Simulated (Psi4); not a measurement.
# CH5BF− (SMILES [BH3-]CF): M06-2X/aug-cc-pVDZ

What is the energy change on altering one bond length of CH5BF− at M06-2X/aug-cc-pVDZ? 

The results are computed with Psi4 1.11.

**1. The structure to begin with**

CH5BF− has 8 atoms, charge -1, and is taken as a singlet. As SMILES, `[BH3-]CF`. Geometry: relaxed at GFN2-xTB.

Bond lengths: B1–C2 1.647 Å, C2–F3 1.416 Å, B1–H4 1.217 Å, B1–H5 1.217 Å, B1–H6 1.226 Å, C2–H7 1.100 Å, C2–H8 1.101 Å. Some angles: B1–C2–F3 115.9°, B1–C2–H7 112.4°, B1–C2–H8 112.5°, F3–C2–H7 103.9°, F3–C2–H8 103.9°, C2–B1–H4 110.7°, C2–B1–H5 110.6°, C2–B1–H6 105.8°, H7–C2–H8 107.3°, H4–B1–H5 110.4°.

**2. Energy and forces at M06-2X/aug-cc-pVDZ**

Contents of input.json:

```json
{
 "schema_name": "qcschema_input",
 "schema_version": 1,
 "molecule": {
  "schema_name": "qcschema_molecule",
  "schema_version": 2,
  "symbols": ["B", "C", "F", "H", "H", "H", "H", "H"],
  "geometry": [-1.04271308, 1.01960173, -0.70505682, 0.91678173, -0.93250425, 0.72193207, 2.91083964, -1.89377014, -0.7804002, -2.1058541, -0.03074584, -2.45324245, 0.07301902, 2.88789836, -1.45013803, -2.60215287, 1.63206197, 0.8956357, 1.88677815, -0.04561799, 2.3335283, -0.03666069, -2.63690494, 1.43774143],
  "molecular_charge": -1,
  "molecular_multiplicity": 1,
  "fix_symmetry": "c1",
  "fix_com": true,
  "fix_orientation": true
 },
 "driver": "gradient",
 "model": {
  "method": "m06-2x",
  "basis": "aug-cc-pVDZ"
 },
 "keywords": {
  "reference": "rks",
  "puream": true,
  "e_convergence": 1e-09,
  "d_convergence": 1e-08,
  "scf_type": "pk",
  "dft_radial_points": 99,
  "dft_spherical_points": 590,
  "scf_properties": ["MAYER_INDICES", "QUADRUPOLE", "MULLIKEN_CHARGES"]
 }
}
```

Started as:

```console
$ psi4 --qcschema input.json -n 1 --memory 1600MB
```

stdout:

```text
[...]
  Running in c1 symmetry.
[...]
  Nuclear repulsion =   69.147873272336696
[...]
  Multiplicity = 1
[...]
  Nalpha       = 13
  Nbeta        = 13
[...]
    Number of basis functions: 114
[...]
   @RKS iter   1:  -165.48552520842878   -5.33174e-01   5.69918e-03 DIIS/ADIIS
[...]
   @RKS iter  11:  -165.76515873125493   -2.80806e-11   7.63205e-09 DIIS
[...]
    Orbital Energies [Eh]
    ---------------------
    Doubly Occupied:
       1A    -25.042270     2A    -10.388121     3A     -6.755566
       4A     -1.123348     5A     -0.572005     6A     -0.372278
       7A     -0.357611     8A     -0.355800     9A     -0.286362
      10A     -0.220180    11A     -0.138692    12A     -0.130227
      13A     -0.127926
[...]
  @RKS Final Energy:  -165.76515873125493
   => Energetics <=
    Nuclear Repulsion Energy =             69.1478732723366960
    One-Electron Energy =                -369.3973318365552245
    Two-Electron Energy =                 145.0476340732271865
    DFT Exchange-Correlation Energy =     -10.5633342402636128
    Empirical Dispersion Energy =           0.0000000000000000
    VV10 Nonlocal Energy =                  0.0000000000000000
    Total Energy =                       -165.7651587312549282
[...]
 Multipole Moments:
 ------------------------------------------------------------------------------------
     Multipole            Electronic (a.u.)      Nuclear  (a.u.)        Total (a.u.)
 ------------------------------------------------------------------------------------
 L = 1.  Multiply by 2.5417464519 to convert [e a0] to [Debye]
 Dipole X            :        -23.4923087           23.6998112            0.2075026
 Dipole Y            :         15.2627479          -15.7342566           -0.4715087
 Dipole Z            :          6.3697886           -5.4537685            0.9160200
 Magnitude           :                                                    1.0509379
 L = 2.  Multiply by 1.3450342976 to convert [e a0^2] to [Debye ang]
 Quadrupole XX       :       -124.9087126          101.5085006          -23.4002120
 Quadrupole XY       :         67.1113073          -64.0179854            3.0933218
[...]
  Mulliken Charges: (a.u.)
   Center  Symbol    Alpha    Beta     Spin     Total
       1     B     3.89041  3.89041  0.00000 -2.78082
       2     C     2.43765  2.43765  0.00000  1.12470
       3     F     4.74357  4.74357  0.00000 -0.48714
       4     H     0.12670  0.12670  0.00000  0.74660
       5     H     0.12678  0.12678  0.00000  0.74644
       6     H     0.14395  0.14395  0.00000  0.71209
       7     H     0.76570  0.76570  0.00000 -0.53140
       8     H     0.76523  0.76523  0.00000 -0.53046
   Total alpha = 13.00000, Total beta = 13.00000, Total charge = -1.00000
[...]
  -Total Gradient:
     Atom            X                  Y                   Z
    ------   -----------------  -----------------  -----------------
       1       -0.009657268607     0.009353324062    -0.006060920598
       2        0.012848011098    -0.008424950825    -0.003122641961
       3       -0.009918726139     0.003566151249     0.011005959784
       4        0.004021312959     0.004200073131     0.006480318658
       5       -0.004335354772    -0.007031523233     0.002542534638
       6        0.004463105563    -0.001673912474    -0.004910348128
       7       -0.000165894879    -0.001926099491    -0.003716991336
       8        0.002811464024     0.001904866861    -0.002275239190
[...]
```

The result, in JSON:

```text
{
 "driver": "gradient",
 "model": {
  "method": "m06-2x",
  "basis": "aug-cc-pVDZ"
 },
 "success": true,
 "return_result": [-0.009657268607146323, 0.009353324062142995, -0.00606092059847544, 0.012848011097854425, -0.00842495082483104, -0.0031226419607378302, -0.009918726139331827, 0.0035661512490905573, 0.011005959784217624, 0.004021312958821015, 0.0042000731307547876, 0.00648031865771187, -0.00433535477211832, -0.00703152323349078, 0.0025425346382891914, 0.004463105563285469, -0.0016739124741052963, -0.0049103481275335065, -0.00016589487931585947, -0.001926099491217876, -0.0037169913359686446, 0.002811464023622298, 0.0019048668614849301, -0.002275239190290053],
 "properties": {
  "calcinfo_nbasis": 114,
  "calcinfo_nmo": 114,
  "calcinfo_nalpha": 13,
  "calcinfo_nbeta": 13,
  "calcinfo_natom": 8,
  "nuclear_repulsion_energy": 69.1478732723367,
  "return_energy": -165.76515873125493,
  "return_gradient": [-0.009657268607146323, 0.009353324062142995, -0.00606092059847544, 0.012848011097854425, -0.00842495082483104, -0.0031226419607378302, -0.009918726139331827, 0.0035661512490905573, 0.011005959784217624, 0.004021312958821015, 0.0042000731307547876, 0.00648031865771187, -0.00433535477211832, -0.00703152323349078, 0.0025425346382891914, 0.004463105563285469, -0.0016739124741052963, -0.0049103481275335065, -0.00016589487931585947, -0.001926099491217876, -0.0037169913359686446, 0.002811464023622298, 0.0019048668614849301, -0.002275239190290053],
  "scf_one_electron_energy": -369.3973318365552,
  "scf_two_electron_energy": 145.0476340732272,
  "scf_xc_energy": -10.563334240263613,
  "scf_dipole_moment": [0.20750259130957716, -0.4715086564862876, 0.9160200437346298],
  "scf_total_energy": -165.76515873125493,
  "scf_total_gradient": [-0.009657268607146323, 0.009353324062142995, -0.00606092059847544, 0.012848011097854425, -0.00842495082483104, -0.0031226419607378302, -0.009918726139331827, 0.0035661512490905573, 0.011005959784217624, 0.004021312958821015, 0.0042000731307547876, 0.00648031865771187, -0.00433535477211832, -0.00703152323349078, 0.0025425346382891914, 0.004463105563285469, -0.0016739124741052963, -0.0049103481275335065, -0.00016589487931585947, -0.001926099491217876, -0.0037169913359686446, 0.002811464023622298, 0.0019048668614849301, -0.002275239190290053],
  "scf_iterations": 11
 }
}
```

It took 1.8 min on 1 thread of AMD EPYC 7R43 (Zen 3), shared host; peak memory 0.7 GiB.

**3. The distorted shape at the same level**

Contents of calc.in:

```
memory 1600 mb

molecule geom {
  -1 1
  B      0.108377     0.280277    -1.050721
  C      1.145297    -0.752733    -0.295591
  F      2.200507    -1.261413    -1.090591
  H     -0.454213    -0.275543    -1.975821
  H      0.698797     1.268937    -1.445001
  H     -1.377000     0.863650     0.473950
  H      1.658597    -0.283413     0.557229
  H      0.640757    -1.654663     0.083199
  symmetry c1
}

set basis aug-cc-pVDZ
set puream true
set e_convergence 1e-09
set d_convergence 1e-08
set scf_type pk
set dft_radial_points 99
set dft_spherical_points 590

E, wfn = gradient('m06-2x', return_wfn=True)
oeprop(wfn, 'MULLIKEN_CHARGES', 'WIBERG_LOWDIN_INDICES', 'LOWDIN_CHARGES', title='M06-2X')
print_variables()
```

Started as:

```console
$ psi4 -n 1 calc.in calc.out
```

calc.out:

```text
[...]
  Running in c1 symmetry.
[...]
  Nuclear repulsion =   67.344398734801231
[...]
  Multiplicity = 1
[...]
  Nalpha       = 13
  Nbeta        = 13
[...]
    Number of basis functions: 114
[...]
   @RKS iter   1:  -165.31182306729261   -5.29237e-01   6.08530e-03 DIIS/ADIIS
[...]
   @RKS iter  12:  -165.68591770420790   -5.91172e-12   4.33398e-09 DIIS
[...]
    Orbital Energies [Eh]
    ---------------------
    Doubly Occupied:
       1A    -25.073668     2A    -10.418968     3A     -6.854058
       4A     -1.153589     5A     -0.600499     6A     -0.398211
       7A     -0.386316     8A     -0.381907     9A     -0.311545
      10A     -0.249185    11A     -0.171481    12A     -0.171196
      13A     -0.078529
[...]
  @RKS Final Energy:  -165.68591770420790
   => Energetics <=
    Nuclear Repulsion Energy =             67.3443987348012314
    One-Electron Energy =                -364.9304338997603168
    Two-Electron Energy =                 142.3929169728908164
    DFT Exchange-Correlation Energy =     -10.4927995121396282
    Empirical Dispersion Energy =           0.0000000000000000
    VV10 Nonlocal Energy =                  0.0000000000000000
    Total Energy =                       -165.6859177042078954
[...]
 Multipole Moments:
 ------------------------------------------------------------------------------------
     Multipole            Electronic (a.u.)      Nuclear  (a.u.)        Total (a.u.)
 ------------------------------------------------------------------------------------
 L = 1.  Multiply by 2.5417464519 to convert [e a0] to [Debye]
 Dipole X            :          6.9818413           -4.5204014            2.4614399
 Dipole Y            :         -4.3093529            2.6256231           -1.6837298
 Dipole Z            :         -2.5695970            2.1318077           -0.4377893
 Magnitude           :                                                    3.0141818
[...]
  -Total Gradient:
     Atom            X                  Y                   Z
    ------   -----------------  -----------------  -----------------
       1       -0.007402418138     0.006951246025    -0.003998323383
       2        0.017374428592    -0.005354519160    -0.021868545057
       3       -0.002991987017    -0.002755138171     0.014366568747
       4        0.011306780972    -0.001299548388    -0.005035571570
       5        0.006500654292    -0.007727664185    -0.007291681825
       6       -0.028242937508     0.011699981630     0.027199282201
       7        0.001376479722    -0.001118191191    -0.001839170791
       8        0.002042116914    -0.000398665887    -0.001458737616
[...]
  Mulliken Charges: (a.u.)
   Center  Symbol    Alpha    Beta     Spin     Total
       1     B     3.44950  3.44950  0.00000 -1.89900
       2     C     2.47667  2.47667  0.00000  1.04666
       3     F     4.73963  4.73963  0.00000 -0.47926
       4     H     0.11287  0.11287  0.00000  0.77427
       5     H     0.11291  0.11291  0.00000  0.77418
       6     H     0.66779  0.66779  0.00000 -0.33558
       7     H     0.72037  0.72037  0.00000 -0.44073
       8     H     0.72027  0.72027  0.00000 -0.44054
   Total alpha = 13.00000, Total beta = 13.00000, Total charge = -1.00000
[...]
```

Run time: 2 min. Hardware: 1 thread of AMD EPYC 7R43 (Zen 3), shared host; peak memory 0.68 GiB.

**4. Results**

Level: M06-2X/aug-cc-pVDZ.

```
                                                              quantity          value
                                             first shape: total energy  -165.76516 Eh
                                              first shape: HOMO energy       -3.48 eV
                                              first shape: LUMO energy        3.19 eV
    first shape: HOMO–LUMO gap (to an unbound level, set by the basis)        6.67 eV
                                 first shape: largest force on an atom     0.806 eV/Å
                                         distorted shape: total energy  -165.68592 Eh
                                          distorted shape: HOMO energy       -2.14 eV
                                          distorted shape: LUMO energy        3.15 eV
distorted shape: HOMO–LUMO gap (to an unbound level, set by the basis)        5.29 eV
                             distorted shape: largest force on an atom     2.104 eV/Å
     energy change with the B1–H6 bond stretched from 1.226 to 2.207 Å       2.156 eV
```

**Reading.** With the B1–H6 bond stretched from 1.226 to 2.207 Å the energy rises by 2.16 eV (50 kcal/mol). The first shape isn't relaxed at this level, so the change isn't measured from a minimum. The largest force (first shape) is 0.81 eV/Å: the shape isn't a stationary point for this species at this level. Mulliken charges (distorted shape) run from -1.90 on B1 to +1.05 on C2; in a basis this large or diffuse they mean little.
